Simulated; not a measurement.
in.yaml

```yaml
crystal:
  periodic: [false, false, false]
  atoms:
    - {symbol: Ge, position_ang: [0.000000, 0.000000, 0.902016]}
    - {symbol: B, position_ang: [0.000000, 0.000000, -0.136703]}
    - {symbol: H, position_ang: [0.000000, 0.000000, -0.765313]}
basis:
  gaussian: {orbitals: cc-pVDZ}
magnetization: {spin_polarized: false, initial_magnetization: 2}
correlation: {active_space: {window: {electrons: 4, orbitals: 3}, fixed_orbitals: true}}
```

```sh
$ dft run in.yaml --threads 1 --pin off --events-out ev --progress --plain --max-ram 2393MiB
```

(1) What does the program do with this input?

Answers

(1) Converged. The input was made wrong on purpose (coordinates in the wrong unit), so the run isn't a sound calculation of what was asked.
```
507 factors; integrals over basis functions are off by at most 2.7e-4 eV
mean field evaluation 1: about -57110.4567 eV, gradient 2.6e1 eV
mean field evaluation 2: about -57110.4635 eV, gradient 2.6e1 eV
mean field evaluation 4: about -57112.9257 eV, gradient 2.3e0 eV
mean field evaluation 8: about -57112.9686 eV, gradient 6.4e-2 eV
mean field evaluation 16: about -57112.9687 eV, gradient 8.2e-5 eV
mean field -57112.96869788 eV, -2098.8628870866 hartree, gradient 1.6e-6 eV, S^2 2.000000; 3 other end points of the search recorded, 0 dependent functions left out
reference -57112.96869788 eV, -2098.8628870866 hartree; 20, 18 occupied and 26, 28 virtual orbitals, 507 factors
state -57112.96869788 eV, -2098.8628870866 hartree
Total energy: -57112.96869788 eV, -2098.8628870866 hartree
```

The calculation behind this (3 atoms in its input) took 1.4 s of wall time on one thread of AMD EPYC. The host was shared, so the time is rough. The program was a development build.
